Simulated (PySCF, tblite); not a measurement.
# (chloromethyl)cyclopropane (C₄H₇Cl): isotopologues and vibrational averages

Aim: rotational constants, zero-point energies and shieldings of isotopologues of (chloromethyl)cyclopropane (C₄H₇Cl) (`ClCC1CC1`).

Computed with tblite 0.8.0 (tight binding) and PySCF 2.14.0 (DFT, with response routines of our own); each step states its level. Atoms count from 0 throughout.

## 1. The starting structure

12 atoms, charge 0, multiplicity 1; geometry from: force field or distance geometry start.

Bonds of the start (Å): C1–C2 1.42, C1–H5 1.14, C1–H6 1.11, C2–C3 1.53, C2–C4 1.54, C2–H7 1.13, C3–C4 1.52, C3–H8 1.16, C3–H9 1.05, C4–H10 1.12, C4–H11 1.08, Cl0–C1 1.81.

## 2. GFN2-xTB relaxation, lowest of a short conformer search

What the job is given:

```
{"job": {"xc": "GFN2-xTB", "basis": "xTB", "kind": "relax"}, "charge": 0, "multiplicity": 1}
Cl     2.836400     0.560300     0.146200
C      1.317400    -0.429000     0.235400
C      0.216500     0.202200    -0.403800
C     -1.164800    -0.449300    -0.464700
C     -0.968400     0.801800     0.371600
H      1.088800    -0.633600     1.331400
H      1.571400    -1.416000    -0.204900
H      0.512600     0.808300    -1.311600
H     -1.328400    -1.382000     0.200700
H     -1.661700    -0.481500    -1.392800
H     -1.448400     1.717200    -0.057400
H     -0.966500     0.698800     1.445900
```

The run is started by

```sh
$ OMP_NUM_THREADS=1 python ens_run.py task.json out
```

This one command runs the whole study; its stages follow in the order run.

Standard output:

```text
step      E/eV     max force
  0    -452.83068    3.936
  1    -453.13831    0.869
  2    -453.17429    0.449
  3    -453.20183    0.368
  4    -453.21163    0.301
  5    -453.22101    0.243
  6    -453.22853    0.297
  7    -453.23423    0.232
  8    -453.23663    0.114
  9    -453.23806    0.093
 10    -453.23921    0.104
 11    -453.24022    0.105
 12    -453.24113    0.094
 13    -453.24210    0.089
 14    -453.24319    0.103
 15    -453.24436    0.103
 16    -453.24550    0.105
 17    -453.24647    0.100
 18    -453.24726    0.074
 19    -453.24796    0.086
 20    -453.24875    0.097
 21    -453.24980    0.097
 22    -453.25111    0.110
 23    -453.25238    0.089
 24    -453.25341    0.092
 25    -453.25445    0.104
 26    -453.25579    0.130
 27    -453.25737    0.140
 28    -453.25890    0.097
 29    -453.26025    0.092
 30    -453.26154    0.090
 31    -453.26312    0.121
 32    -453.26510    0.108
 33    -453.26717    0.114
 34    -453.26908    0.113
 35    -453.27084    0.125
 36    -453.27235    0.122
 37    -453.27282    0.223
 38    -453.27508    0.134
 39    -453.27631    0.078
 40    -453.27721    0.042
 41    -453.27748    0.035
 42    -453.27759    0.026
 43    -453.27766    0.025
 44    -453.27776    0.026
 45    -453.27785    0.032
 46    -453.27792    0.022
 47    -453.27796    0.016
 48    -453.27800    0.017
 49    -453.27804    0.017
 50    -453.27808    0.016
 51    -453.27811    0.013
 52    -453.27813    0.012
 53    -453.27815    0.014
 54    -453.27817    0.014
 55    -453.27820    0.013
 56    -453.27821    0.009
 57    -453.27822    0.009
 58    -453.27823    0.008
 59    -453.27823    0.006
 60    -453.27824    0.004
```

Gain 0.448 eV; displacement 0.27 Å root mean square.

## 3. Tight optimisation and Hessian

What the job is given:

```
{"job": {"xc": "B3LYP", "basis": "pcSseg-1", "grid": 2, "temperatures": [200, 250], "kind": "geom"}, "charge": 0, "multiplicity": 1}
Cl     2.565835     0.735319     0.633231
C      1.325794    -0.492305     0.217408
C      0.172044     0.148168    -0.494805
C     -1.195359    -0.458184    -0.359050
C     -0.889212     0.849879     0.299538
H      1.012576    -0.946425     1.157178
H      1.826944    -1.233792    -0.405724
H      0.435173     0.573205    -1.455377
H     -1.303327    -1.332095     0.265050
H     -1.836644    -0.462962    -1.226511
H     -1.323574     1.748968    -0.108581
H     -0.785457     0.867482     1.373535
```

Standard output:

```text
step   0  E = -16783.7452209 eV  max force = 0.59867
step   1  E = -16783.7725978 eV  max force = 0.09015
step   2  E = -16783.7731458 eV  max force = 0.03098
step   3  E = -16783.7735093 eV  max force = 0.01764
step   4  E = -16783.7735361 eV  max force = 0.00338
step   5  E = -16783.7735370 eV  max force = 0.00019
step   6  E = -16783.7735370 eV  max force = 0.00019
harmonic wavenumbers (cm-1): 102.6 201.5 342.0 400.1 698.8 778.9 807.2 845.5 894.2 934.2 989.2 1054.9 1075.7 1119.0 1139.7 1192.5 1222.6 1250.9 1286.3 1407.4 1458.2 1482.1 1507.0 3070.8 3110.4 3114.6 3125.9 3143.8 3188.2 3202.0
```

It took 20 min on 1 thread of Arm Neoverse N1, shared host; peak memory 0.64 GiB.

## 4. Displacements along the modes, parent

What the job is given:

```
{"job": {"xc": "B3LYP", "basis": "pcSseg-1", "grid": 2, "temperatures": [200, 250], "kind": "vib", "mass_numbers": [35, 12, 12, 12, 12, 1, 1, 1, 1, 1, 1, 1]}, "charge": 0, "multiplicity": 1}
Cl     2.629127     0.722458     0.657033
C      1.327151    -0.488181     0.211931
C      0.171802     0.157415    -0.488181
C     -1.202064    -0.464559    -0.357808
C     -0.902684     0.857284     0.298209
H      1.023582    -0.956944     1.150593
H      1.823318    -1.231982    -0.414902
H      0.420263     0.584166    -1.458069
H     -1.309749    -1.339152     0.280444
H     -1.836605    -0.481245    -1.240178
H     -1.337960     1.758921    -0.124360
H     -0.801387     0.879077     1.381181
```

Standard output:

```text
mode    cm-1    km/mol   phi_rrr   E(+)/cm-1  E(-)/cm-1
  1    102.58     1.29       1.2      19.51      19.19
  2    201.54     2.60      -1.9      36.77      36.62
  3    342.00     1.42     -27.1      60.82      62.85
  4    400.11     4.85      -7.2      72.11      72.58
  5    698.79    52.21    -170.5     119.89     132.27
  6    778.85     1.79     -32.4     140.22     142.53
  7    807.15     5.02      25.0     146.42     144.69
  8    845.50    16.55      34.4     153.87     151.42
  9    894.22     0.69     -18.7     160.66     162.10
 10    934.16    17.80     -69.4     165.82     170.80
 11    989.22    21.66     -71.6     175.59     180.77
 12   1054.90     9.09     -59.3     188.73     192.98
 13   1075.72     3.48       6.3     194.69     194.31
 14   1119.03     1.21     -27.9     200.69     202.79
 15   1139.68     0.92      16.8     206.23     205.05
 16   1192.55     1.22      -3.5     214.67     215.11
 17   1222.59     3.33     -77.6     217.41     223.03
 18   1250.91     1.36      52.3     227.21     223.43
 19   1286.26    37.81      20.5     233.17     231.74
 20   1407.42     7.07     -13.8     253.12     254.12
 21   1458.20     5.55      -2.3     262.59     262.72
 22   1482.06     4.72      94.4     270.35     263.47
 23   1506.99     1.22      65.3     273.72     268.99
 24   3070.75    14.84   -1350.3     506.80     604.12
 25   3110.42    11.40     818.8     591.02     532.17
 26   3114.60     3.62   -1056.5     524.41     600.32
 27   3125.86     3.34      71.9     567.24     562.10
 28   3143.77     7.95   -1274.9     523.45     615.01
 29   3188.17     0.57      78.5     578.32     572.60
 30   3202.03    12.09    -209.0     570.39     585.39
```

Run time: 23 min. Hardware: 1 thread of Arm Neoverse N1, shared host; peak memory 0.65 GiB.

## 5. Displacements along the modes, 2H at atom 10

The job, as its differences from that of step 4:

```diff
@@ -1,2 +1,2 @@
-{"job": {"xc": "B3LYP", "basis": "pcSseg-1", "grid": 2, "temperatures": [200, 250], "kind": "vib", "mass_numbers": [35, 12, 12, 12, 12, 1, 1, 1, 1, 1, 1, 1]}, "charge": 0, "multiplicity": 1}
+{"job": {"xc": "B3LYP", "basis": "pcSseg-1", "grid": 2, "temperatures": [200, 250], "kind": "vib", "mass_numbers": [35, 12, 12, 12, 12, 1, 1, 1, 1, 1, 2, 1]}, "charge": 0, "multiplicity": 1}
 Cl     2.629127     0.722458     0.657033
```

Standard output:

```text
mode    cm-1    km/mol   phi_rrr   E(+)/cm-1  E(-)/cm-1
  1    101.80     1.30      -1.5      19.02      19.35
  2    195.41     2.50      -1.7      35.64      35.50
  3    338.80     1.24      25.5      62.25      60.33
  4    393.73     4.91       2.1      71.21      71.09
  5    668.80    13.15      25.2     121.96     120.23
  6    700.32    27.58     -89.1     123.08     129.58
  7    732.73    18.99     -39.6     130.84     133.72
  8    807.70     6.14     -31.9     144.54     146.78
  9    878.71     7.74     -32.7     157.20     159.65
 10    923.32    20.19     -21.7     165.60     167.15
 11    965.74    10.49     -96.7     170.53     177.51
 12    983.00    11.36     -10.9     176.79     177.61
 13   1066.02     6.22       8.8     193.88     193.16
 14   1113.27     2.94     -10.8     200.45     201.27
 15   1126.70     0.01      41.2     204.60     201.56
 16   1143.52     4.69     -12.8     205.73     206.49
 17   1215.50     3.28     -31.6     217.78     220.00
 18   1242.39     2.30      55.5     225.78     221.74
 19   1286.00    37.17     -20.1     231.69     233.10
 20   1328.97     2.66     -18.2     239.06     240.43
 21   1416.47     8.54       5.4     255.36     254.96
 22   1481.39     5.52      96.2     270.31     263.29
 23   1491.49     0.80      75.6     271.32     265.83
 24   2325.90     2.67    1223.8     465.56     377.74
 25   3070.75    14.75   -1350.4     506.79     604.13
 26   3111.24     9.59   -1325.8     514.96     610.21
 27   3125.82     2.91      67.6     567.12     562.29
 28   3143.35     5.21   -1178.3     526.37     611.02
 29   3152.21     6.81   -1658.7     512.45     631.52
 30   3194.10     8.22    -292.1     567.31     588.33
```

It took 23 min on 1 thread of Arm Neoverse N1, shared host; peak memory 0.69 GiB.

## 6. Vibrational averages by isotopologue

What the job is given:

```
{"job": {"xc": "B3LYP", "basis": "pcSseg-1", "grid": 2, "temperatures": [200, 250], "kind": "iso"}, "charge": 0, "multiplicity": 1}
Cl     2.629127     0.722458     0.657033
C      1.327151    -0.488181     0.211931
C      0.171802     0.157415    -0.488181
C     -1.202064    -0.464559    -0.357808
C     -0.902684     0.857284     0.298209
H      1.023582    -0.956944     1.150593
H      1.823318    -1.231982    -0.414902
H      0.420263     0.584166    -1.458069
H     -1.309749    -1.339152     0.280444
H     -1.836605    -0.481245    -1.240178
H     -1.337960     1.758921    -0.124360
H     -0.801387     0.879077     1.381181
```

Standard output:

```text
parent
  Be/MHz 11758.372 1993.802 1838.988
  B0/MHz 11638.966 1980.456 1825.431
  ZPE/cm-1 22073.0
  <sigma>(0 K)/ppm 779.991 113.047 157.291 166.172 166.094 28.308 26.731 29.794 30.633 30.196 30.144 30.472
2H at atom 10
  Be/MHz 10936.545 1960.532 1792.247
  B0/MHz 10829.813 1947.425 1779.082
  ZPE/cm-1 21362.6
  <sigma>(0 K)/ppm 779.957 113.065 157.408 166.300 166.449 28.308 26.732 29.804 30.639 30.205 30.278 30.484
```

Rotational constants (MHz) at equilibrium and in the ground state:

```tsv
isotopologue	Be	B0	zero-point change (cm⁻¹)
parent	11758.4, 1993.8, 1839.0	11639.0, 1980.5, 1825.4	0.0
2H at atom 10	10936.5, 1960.5, 1792.2	10829.8, 1947.4, 1779.1	-710.5
```

Shieldings of the first species (ppm): at equilibrium, the vibrational parts at 0 K, and the averages:

```tsv
atom	equilibrium	anharmonic	harmonic	0 K	200 K	250 K
Cl0	803.95	-6.41	-17.56	779.99	778.08	777.12
C1	117.87	-1.81	-3.02	113.05	112.94	112.87
C2	162.65	-1.55	-3.81	157.29	157.25	157.21
C3	171.47	-1.02	-4.28	166.17	165.92	165.81
C4	171.61	-0.98	-4.54	166.09	165.89	165.79
H5	28.98	-0.20	-0.48	28.31	28.27	28.26
H6	27.38	-0.15	-0.50	26.73	26.73	26.73
H7	30.54	-0.20	-0.55	29.79	29.79	29.79
H8	31.34	-0.15	-0.56	30.63	30.62	30.62
H9	30.92	-0.12	-0.60	30.20	30.19	30.18
H10	30.87	-0.14	-0.59	30.14	30.13	30.13
H11	31.18	-0.13	-0.57	30.47	30.46	30.45
```

Isotope effects on the shieldings at 0 K (ppb; positive means more shielded):

```tsv
atom	2H at atom 10
Cl0	-34
C1	18
C2	117
C3	128
C4	355
H5	0
H6	1
H7	9
H8	6
H9	9
H10	134
H11	11
```

## 7. Summary of results

| quantity | value |
| --- | --- |
| point group | C1 |
| B0 of the first species | 11639.0, 1980.5, 1825.4 MHz |
| zero-point energy | 22073 cm⁻¹ |
| zero-point change of σ(Cl0) | -23.96 ppm |

In words: Zero-point motion changes the shielding of Cl0 most, by -23.96 ppm. The largest secondary isotope effect is 355 ppb on C4, 1 bond from the change (2H at atom 10). The job flags a low mode; perturbation theory is less sure for low modes. Internal rotors are held in one well.
